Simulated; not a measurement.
A nudged elastic band was laid between two geometries of CH5B + FH (9 atoms, charge 0, multiplicity 1).

These are results of UKS PBE0-D4/def2-SVP, not measurements.

| Property | Result |
| --- | --- |
| movable images | 5 |
| climbing image | yes |
| spring | 5.0 eV/Å² |
| optimiser | quadratic models (default) |
| start path | through a guess of the saddle point |
| force threshold | 0.05 eV/Å |
| iteration limit | 60 |
| end points | relaxed |

Image 0:

```xyz
9
Properties=species:S:1:pos:R:3
B -0.711 -0.262 -0.400
C 0.623 -0.550 0.389
H -1.767 -0.313 0.190
H -0.719 -0.380 -1.605
H 0.264 1.813 0.051
F -0.554 1.786 -0.386
H 1.551 -0.244 -0.124
H 0.640 -0.196 1.434
H 0.675 -1.654 0.451
```

Image 6:

```xyz
9
Properties=species:S:1:pos:R:3
B -1.564 0.267 -0.914
C 1.249 -0.251 0.732
H -2.177 -0.244 -0.005
H -1.123 -0.336 -1.865
H 0.863 0.741 0.461
F -1.386 1.573 -0.877
H 2.250 -0.380 0.301
H 1.303 -0.334 1.825
H 0.585 -1.036 0.343
```

Task: What changes between the two ends?

Result: Bonds broken: B1–C2, H5–F6. Bonds formed: B1–F6, C2–H5. CH5B + FH becomes BFH2 + CH4.

Task: Give the energies along the band, and the barrier.

Result: The run converged. The highest image is number 2 of 0 to 6, 0.49 eV above the first end and 1.93 eV above the last; the last end lies 1.44 eV below the first. A vibrational analysis at the climbing image gives one clearly imaginary mode, 1091i cm⁻¹: a first-order saddle point. The orbitals stay closed-shell, which can raise the energy where a bond breaks towards radicals; this wasn't checked here.

| image | path coordinate (Å) | energy (eV) | B1–C2 (Å) | H5–F6 (Å) | B1–F6 (Å) |
| --- | --- | --- | --- | --- | --- |
| 0 | 0.00 | 0.00 | 1.58 | 0.93 | 2.05 |
| 1 | 0.52 | 0.11 | 1.60 | 0.94 | 1.91 |
| 2 | 1.04 | 0.49 | 1.71 | 1.14 | 1.64 |
| 3 | 1.63 | -0.63 | 2.07 | 1.65 | 1.40 |
| 4 | 2.22 | -1.26 | 2.53 | 2.07 | 1.33 |
| 5 | 2.81 | -1.41 | 2.93 | 2.45 | 1.32 |
| 6 | 3.40 | -1.44 | 3.30 | 2.75 | 1.32 |

Task: What is the geometry of the highest image?

Result: 
```xyz
9
Properties=species:S:1:pos:R:3
B -0.765 0.012 -0.444
C 0.675 -0.325 0.411
H -1.731 -0.262 0.224
H -0.677 -0.342 -1.593
H 0.212 0.970 0.071
F -0.574 1.637 -0.409
H 1.656 -0.161 -0.063
H 0.728 -0.123 1.491
H 0.475 -1.405 0.311
```

Task: What are the harmonic wavenumbers there?

Result: 1091i, 153, 507, 581, 675, 723, 808, 898, 902, 1052, 1168, 1194, 1313, 1426, 1449, 2045, 2591, 2697, 3057, 3149, 3171 cm⁻¹.

Run time: 79 s on 2 threads of Arm Neoverse V2, with other jobs on the host, peak memory 0.17 GiB.
